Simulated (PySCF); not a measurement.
Gas-phase reaction: 2 C₄H₁₀ (isobutane) + CH₃COOH → 2 CH₃OCH₃ + 2 C₃H₆ (propylene)

Method: PySCF energies plus ideal-gas RRHO corrections (1 bar). 'Table' is the NASA 1993 thermochemical table (part measured, part estimated). † marks an energy on the PBE0/def2-TZVP geometry and frequencies; other levels use their own. MP2 freezes the core. 6-31G* has spherical d functions here. All species are closed-shell singlets. MP2 isn't extrapolated to the basis-set limit.

HF/6-31G* gives ΔH°(298 K) = 349.3 kJ.

What does MP2/def2-TZVPP† give, and where does the table lie?

MP2/def2-TZVPP†: 397.6 kJ. Table: 373.4 kJ.
